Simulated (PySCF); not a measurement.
Geometries of 3 isomers of C5H9Cl, from PBE0-D3(BJ)/def2-SVP geometry optimisation, gas phase (PySCF). One conformer each, no zero-point energy, no frequencies.

Task: Which isomer lies lowest at this level?
A.
```xyz
15
angstrom
C     -0.212    1.217   -0.939
C      0.197    0.194    0.121
C     -0.900   -0.848    0.339
C      1.489   -0.471   -0.258
C      2.606   -0.388    0.464
Cl     4.088   -1.158    0.020
H      0.561    1.988   -1.070
H     -0.370    0.729   -1.915
H     -1.153    1.716   -0.660
H      0.358    0.730    1.073
H     -0.621   -1.564    1.126
H     -1.086   -1.420   -0.585
H     -1.847   -0.367    0.629
H      1.499   -1.054   -1.186
H      2.673    0.174    1.399
```
B.
```xyz
15
angstrom
C      1.727   -0.292   -0.061
C      0.458    0.023    0.200
C     -0.684   -0.109   -0.769
C     -1.763   -1.043   -0.227
C     -1.224    1.285   -1.072
Cl    -2.499    1.267   -2.329
H      2.025   -0.683   -1.039
H      2.512   -0.176    0.691
H      0.196    0.409    1.195
H     -0.293   -0.522   -1.715
H     -2.155   -0.674    0.735
H     -2.603   -1.113   -0.932
H     -1.357   -2.051   -0.062
H     -1.667    1.744   -0.175
H     -0.424    1.941   -1.441
```
C.
```xyz
15
angstrom
Cl     1.990    0.122   -1.396
C      1.176   -0.418    0.128
C      0.573    0.779    0.844
C     -0.713    1.083    0.061
C     -1.112   -0.246   -0.624
C     -0.041   -1.265   -0.209
H      1.949   -0.946    0.701
H      0.337    0.463    1.875
H      1.267    1.628    0.911
H     -1.504    1.472    0.719
H     -0.518    1.859   -0.694
H     -1.112   -0.126   -1.717
H     -2.120   -0.581   -0.341
H     -0.341   -1.794    0.713
H      0.171   -2.028   -0.971
```

Result: C. That is chlorocyclopentane (`ClC1CCCC1`), 21.1 kcal/mol below the next.

```tsv
SMILES	atoms numbered as above	E (Eh)	relative (kcal/mol)	relative (kJ/mol)	dipole (D)
ClC1CCCC1	[Cl:1][CH:2]1[CH2:3][CH2:4][CH2:5][CH2:6]1	-655.49845	0.0	0.0	1.99
CC(C)/C=C/Cl	[CH3:1][CH:2]([CH3:3])/[CH:4]=[CH:5]/[Cl:6]	-655.46479	21.1	88.4	1.83
C=C[C@@H](C)CCl	[CH2:1]=[CH:2][C@@H:3]([CH3:4])[CH2:5][Cl:6]	-655.46237	22.6	94.7	1.73
```

As drawn, the highest has a C=C bond outside aromatic rings, which the lowest lacks.

Time and hardware: 3 timed runs behind this (PBE0-D3(BJ)/def2-SVP geometry optimisation; inputs of 15 atoms) took 33 to 56 s of wall time each, on one thread of Arm Neoverse V1 (where recorded). Some hosts were shared, so the times are rough.
